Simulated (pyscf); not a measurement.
# Routes from AsH₃ + HO–AlH₂

The four-centre exchange breaks two bonds and forms two; the multi-bond step breaks three and forms three. Each was searched with GFN2-xTB (tblite) first. Single points on ωB97X-D3(BJ)/def2-SVP structures (PySCF, gas phase). Energies: ωB97M-D3(BJ)/def2-TZVP, eV, from the separated reactants, singlet surface; ΔG‡ with ideal gas, 1 atm, RRHO with modes under 100 cm⁻¹ raised to 100, one conformer, R ln 2 for chiral ones without a mode under 150 cm⁻¹.

```csv
products,type,ΔE‡,ΔE,ΔG‡ 298 K,ΔG‡ 900 K,ν‡ (cm⁻¹)
H₂Al–AsH₂ + H₂O,four-centre exchange,0.80,+0.92,–,–,1220i
HO–AlH–AsH₂ + H₂,multi-bond step,1.50,-0.36,1.91,2.74,491i
```

A dash marks a saddle under its separated products, where this table gives no free-energy barrier. Row 1: On the reactant side the descent ends in a complex, 0.20 eV under the separated species and 0.84 eV under the saddle at ωB97X-D3(BJ)/def2-TZVP. On the product side the descent ends in an adduct with a Al–O contact, 0.98 eV under the separated species and 0.87 eV under the saddle at ωB97X-D3(BJ)/def2-TZVP. Row 2: On the reactant side the descent ends in an adduct with a Al–As contact, 0.60 eV under the separated species and 1.95 eV under the saddle at ωB97X-D3(BJ)/def2-TZVP. 

Plain bond fissions and candidates not yet searched are not listed, and one of them may be faster. Each barrier is that of the saddle found; lower ones may exist. Elements up to Kr have no core potential and no relativistic terms here.
